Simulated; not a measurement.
Relaxation of C3H4F2 (9 atoms, charge 0, multiplicity 1), to a largest force component of 0.015 eV/Å in at most 40 steps.

These are results of RKS PBE-D4/def2-SVP, not measurements.

```xyz
9
Properties=species:S:1:pos:R:3
C -0.066 -0.949 -0.692
C 0.494 0.188 0.101
F 0.069 1.395 -0.242
C 1.359 0.173 1.074
F 1.851 -1.079 1.519
H -1.205 -0.912 -0.614
H 0.303 -1.869 -0.370
H 0.176 -0.756 -1.767
H 1.844 0.955 1.650
```

Task: Where does it end, and by what steps?

Result: It converged. After 6 steps the energy has fallen by 0.315 eV; C4 moved furthest, 0.08 Å.

```
step  energy less start (eV)  largest force component (eV/Å)  accepted
   0                  0.0000                           2.990       yes
   1                 -0.2429                           1.862       yes
   2                 -0.3088                           0.231       yes
   3                 -0.3135                           0.147       yes
   4                 -0.3151                           0.047       yes
   5                 -0.3152                           0.039       yes
   6                 -0.3152                           0.012       yes
```

```xyz
9
Properties=species:S:1:pos:R:3
C -0.082 -0.909 -0.700
C 0.502 0.206 0.093
F 0.077 1.444 -0.252
C 1.392 0.109 1.099
F 1.863 -1.088 1.502
H -1.188 -0.922 -0.605
H 0.319 -1.878 -0.350
H 0.155 -0.790 -1.778
H 1.789 0.975 1.651
```

The run took 32 s on 1 thread of Arm Neoverse N1, on a shared host, peak memory 0.11 GiB.
